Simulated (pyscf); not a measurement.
Thermochemistry of product channels of H₃C–Zn–OH + H₂ on the singlet surface, in kJ/mol, from ωB97M-D3(BJ)/def2-TZVP energies (ideal gas, 1 atm, RRHO with modes under 100 cm⁻¹ raised to 100, one conformer, R ln 2 for chiral ones without a mode under 150 cm⁻¹). Single points on ωB97X-D3(BJ)/def2-SVP structures (PySCF, gas phase).

```csv
products,ΔE,ΔH(298 K),ΔG(298 K),ΔG(1200 K)
H₃C–ZnH + H₂O,+26.2,+35.0,+33.0,+37.7
CH₄ + HO–ZnH,-43.6,-33.8,-34.6,-23.2
```

The H₃C–Zn–OH structure keeps one imaginary mode of 14 cm⁻¹, which is counted as a real vibration at 100 cm⁻¹. This makes the free energies of both channels less certain, most of all at 1200 K. These are energies of the channels, which say nothing of barriers. Elements up to Kr have no core potential and no relativistic terms here.
